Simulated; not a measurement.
**Rock-salt SrTe**

Method: HSE06+SOC (plane waves, PAW).

Run with plane-wave cutoff 460 eV, 6×6×6 k mesh, Fermi–Dirac smearing 0.01 eV, PAW data made under PBE.

Cell: measured lattice: a = 6.6400 Å, b = 6.6400 Å, c = 6.6400 Å, α = 90.00°, β = 90.00°, γ = 90.00°.

```json
{
  "band_gap": "2.11 eV (on the SCF k mesh) (indirect)",
  "smallest_direct_gap_on_the_k_points_sampled": "2.97 eV",
  "Γ–Γ gap": "3.44 eV"
}
```

Note: cell and atoms aren't relaxed at this level (pressure 0.9 GPa).

Static lattice: no zero-point or thermal effects.

The program is a first-principles code.
